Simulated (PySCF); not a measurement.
**triplet SiH3Cl at 6 levels**

We compute a comparison of 6 runs (UHF/STO-3G, UB3LYP/6-31G*, U-wB97X/aug-cc-pVDZ, UBHLYP/aug-cc-pVDZ, UM06-2X/aug-cc-pVDZ, UPBE0/aug-cc-pVDZ) of triplet SiH3Cl. 

Program for the calculation: PySCF 2.14.0.

6 further runs of the same task are left out: 1 that didn't finish, 5 set aside as unsound or not needed. Runs told in other sessions of the task aren't counted.

**1. The molecule**

The species is SiH3Cl (5 atoms), meant as a triplet with charge 0. As SMILES of the parent species, `[SiH3]Cl`. Geometry: relaxed at PBE0-D4/def2-TZVP. That shape belongs to the parent species and isn't relaxed for this state.

Bond lengths: Si1–Cl2 2.054 Å, Si1–H3 1.481 Å, Si1–H4 1.481 Å, Si1–H5 1.481 Å. Angles: Cl2–Si1–H3 108.5°, Cl2–Si1–H4 108.5°, Cl2–Si1–H5 108.5°, H3–Si1–H4 110.4°, H3–Si1–H5 110.4°, H4–Si1–H5 110.4°.

**2. The energy at UHF/STO-3G (run 1)**

run.py

```python
from pyscf import gto, scf

mol = gto.M(
    atom='''
Si    -0.112000     0.018600    -0.030900
Cl     1.838300    -0.513500     0.329900
H     -0.950900    -0.488300     1.079100
H     -0.534700    -0.585700    -1.314900
H     -0.190800     1.495400    -0.104700
''',
    max_memory=1860,
    spin=2,
    verbose=3,
    basis='sto-3g',
)

myscf = scf.UHF(mol)
myscf.conv_tol = 1e-10
myscf.kernel()
if not myscf.converged:
    myscf = myscf.newton().run(myscf.mo_coeff, myscf.mo_occ)

energy = myscf.e_tot
print(f'total energy: {energy:.8f} hartree')
```

Started as:

```bash
$ OMP_NUM_THREADS=1 python run.py
```

The log of the run:

```text
WARN: HOMO 0.223752009780654 >= LUMO -0.373506225312105

WARN: HOMO 0.031211092850562 >= LUMO -0.0878459439142143

WARN: HOMO 0.00968027524944715 >= LUMO -0.0528128155940165

WARN: HOMO -0.00400186641524547 >= LUMO -0.0252942260725193

WARN: HOMO -0.00677971623542251 >= LUMO -0.00893166782189458

converged SCF energy = -741.620524034732  <S^2> = 2.0016637  2S+1 = 3.0011089
total energy: -741.62052403 hartree
```

Run time: 0.54 s. Hardware: 1 thread of Arm Neoverse V2, shared host; peak memory 0.1 GiB.

**3. The energy at UB3LYP/6-31G(d) (spherical functions) (run 2)**

input.py

```python
from pyscf import gto, dft

mol = gto.Mole()
mol.atom = '''
Si      -0.112000       0.018600      -0.030900
Cl       1.838300      -0.513500       0.329900
H       -0.950900      -0.488300       1.079100
H       -0.534700      -0.585700      -1.314900
H       -0.190800       1.495400      -0.104700
'''
mol.basis = '6-31g*'
mol.max_memory = 1860
mol.spin = 2
mol.verbose = 4
mol.build()

ks = dft.UKS(mol)
ks.xc = 'b3lyp'
ks.conv_tol = 1e-10
ks.grids.level = 5
ks.kernel()
if not ks.converged:
    ks = ks.newton().run(ks.mo_coeff, ks.mo_occ)

etot = ks.e_tot
print('Final energy', etot)
```

Started as:

```bash
$ OMP_NUM_THREADS=1 python input.py
```

The log of the run:

```text
PySCF version 2.14.0

[... 73 lines left out ...]
[... the frontier-level lines of each cycle are left out ...]
[... 29 lines left out ...]
[... 29 lines left out ...]
[... 29 lines left out ...]
[... 1 line left out ...]
cycle= 19 E= -751.265162552024  delta_E= -1.1e-10  |g|= 1.41e-06  |ddm|= 0.000334


cycle= 20 E= -751.265162552019  delta_E= 5.34e-12  |g|= 1.9e-06  |ddm|= 0.000177


Extra cycle  E= -751.265162552013  delta_E= 6.25e-12  |g|= 3.39e-06  |ddm|= 1.19e-05
converged SCF energy = -751.265162552013  <S^2> = 2.0038522  2S+1 = 3.002567
Final energy -751.2651625520128
```

Wall time 12 s (1 thread of Arm Neoverse V2, shared host); peak memory 0.27 GiB.

Run 3 isn't shown in full; the table further down has it.

**4. A single-point energy at UBHLYP/aug-cc-pVDZ (run 4)**

job.py

```python
from pyscf import gto, dft

mol = gto.Mole()
mol.atom = '''
Si    -0.211649     0.035149    -0.058393
Cl     3.473884    -0.970374     0.623421
H     -1.796941    -0.922753     2.039203
H     -1.010437    -1.106813    -2.484801
H     -0.360560     2.825896    -0.197854
'''
mol.spin = 2
mol.verbose = 4
mol.basis = 'aug-cc-pvdz'
mol.unit = 'bohr'
mol.max_memory = 1860
mol.build()

ks = dft.UKS(mol, xc='bhandhlyp')
ks.conv_tol = 1e-10
ks.grids.level = 5
ks.kernel()
if not ks.converged:
    ks = ks.newton().run(ks.mo_coeff, ks.mo_occ)

energy = ks.e_tot
print('Final energy', energy)
```

Started as:

```bash
$ OMP_NUM_THREADS=1 python job.py
```

The log of the run:

```text
PySCF version 2.14.0

[... 67 lines left out ...]
[... the frontier-level lines of each cycle are left out ...]
[... 41 lines left out ...]
[... 41 lines left out ...]
[... 41 lines left out ...]
[... 41 lines left out ...]
[... 1 line left out ...]
cycle= 31 E= -751.264352452509  delta_E= -2.67e-10  |g|= 3.19e-06  |ddm|= 0.000573


cycle= 32 E= -751.264352452541  delta_E= -3.25e-11  |g|= 2.11e-06  |ddm|= 0.000252


Extra cycle  E= -751.264352452551  delta_E= -1.02e-11  |g|= 1.68e-06  |ddm|= 9.31e-06
converged SCF energy = -751.264352452551  <S^2> = 2.0102299  2S+1 = 3.0068122
Final energy -751.2643524525513
```

Run time: 40 s. Hardware: 1 thread of Arm Neoverse V2, shared host; peak memory 0.41 GiB.

Run 5 isn't shown in full; the table further down has it.

**5. The energy at UPBE0/aug-cc-pVDZ (run 6)**

calc.py

```python
from pyscf import gto, dft

mol = gto.M(
    atom='''
Si  -0.112000   0.018600  -0.030900
Cl   1.838300  -0.513500   0.329900
H   -0.950900  -0.488300   1.079100
H   -0.534700  -0.585700  -1.314900
H   -0.190800   1.495400  -0.104700
''',
    spin=2,
    verbose=3,
    max_memory=1860,
    basis='aug-cc-pvdz',
)

mf = dft.UKS(mol)
mf.xc = 'pbe0'
mf.grids.level = 5
mf.conv_tol = 1e-10
mf.kernel()
if not mf.converged:
    mf = mf.newton().run(mf.mo_coeff, mf.mo_occ)

energy = mf.e_tot
print('E = %.10f Eh' % energy)
```

Started as:

```bash
$ OMP_NUM_THREADS=1 python calc.py
```

The log of the run:

```text
WARN: HOMO -0.0426345421999343 >= LUMO -0.349664539996553

WARN: HOMO -0.111776452727369 >= LUMO -0.296667103265843

WARN: HOMO -0.101949086418342 >= LUMO -0.299919051473466

WARN: HOMO -0.0978031780998054 >= LUMO -0.28674903827035

WARN: HOMO -0.0988702863864481 >= LUMO -0.287282024128408

WARN: HOMO -0.098682178206865 >= LUMO -0.286934684422177

WARN: HOMO -0.0985888909673278 >= LUMO -0.286899543823014

WARN: HOMO -0.0986120299479114 >= LUMO -0.286941039624491

WARN: HOMO -0.0985776764081847 >= LUMO -0.28694208470168

WARN: HOMO -0.0985880226939444 >= LUMO -0.286954695737802

WARN: HOMO -0.0985871945314289 >= LUMO -0.286952273290379

WARN: HOMO -0.0985863479325251 >= LUMO -0.286949636880828

WARN: HOMO -0.0985865701615745 >= LUMO -0.286948722220934

WARN: HOMO -0.0985865246321476 >= LUMO -0.286947844442784

WARN: HOMO -0.0985853963282701 >= LUMO -0.286944292160645

WARN: HOMO -0.0985863306288834 >= LUMO -0.286942140071965

WARN: HOMO -0.0985851669156212 >= LUMO -0.286934892985411

WARN: HOMO -0.0985867253616388 >= LUMO -0.286940238567837

WARN: HOMO -0.0985858214650941 >= LUMO -0.286939640936754

WARN: HOMO -0.0985862577362733 >= LUMO -0.28694886155305

WARN: HOMO -0.0985863929075901 >= LUMO -0.286943142628751

WARN: HOMO -0.0985863167734036 >= LUMO -0.286944194021006

WARN: HOMO -0.0985862476157751 >= LUMO -0.28694550257678

converged SCF energy = -751.002336884693  <S^2> = 2.0055327  2S+1 = 3.0036862
E = -751.0023368847 Eh
```

Wall time 29 s (1 thread of Arm Neoverse V2, shared host); peak memory 0.41 GiB.

**6. All runs side by side**

| run | level | integration grid | energy (Eh) | dipole moment (D) | HOMO energy (eV) | ⟨S²⟩ | wall time |
| --- | --- | --- | --- | --- | --- | --- | --- |
| 1 | UHF/STO-3G | – | -741.620524 | 1.83 | -0.36 | 2.002 | 0.54 s |
| 2 | UB3LYP/6-31G* (spherical functions) | 5 | -751.265163 | 1.37 | -2.06 | 2.004 | 12 s |
| 3 | U-wB97X/aug-cc-pVDZ | 5 | -751.251257 | 1.56 | -4.25 | 2.009 | 50 s |
| 4 | UBHLYP/aug-cc-pVDZ | 5 | -751.264352 | 1.50 | -3.09 | 2.010 | 40 s |
| 5 | UM06-2X/aug-cc-pVDZ | 5 | -751.216273 | 1.60 | -3.20 | 2.008 | 72 s |
| 6 | UPBE0/aug-cc-pVDZ | 5 | -751.002337 | 1.14 | -2.68 | 2.006 | 29 s |

**7. Results**

| quantity | value |
| --- | --- |
| run 6: total energy | -751.00234 Eh |
| run 6: dipole moment | 1.14 D |
| run 6: HOMO energy (highest over α and β) | -2.68 eV |
| run 6: ⟨S²⟩ | 2.006 |

What this shows: The dipole moment (its size) runs from 1.14 D (UPBE0/aug-cc-pVDZ) to 1.83 D (UHF/STO-3G). The two ends differ in method and basis. Totals of different functionals can't be ranked against each other. In run 1 the basis is minimal, so the values are rough. All runs together took 3.4 min, the longest 72 s.
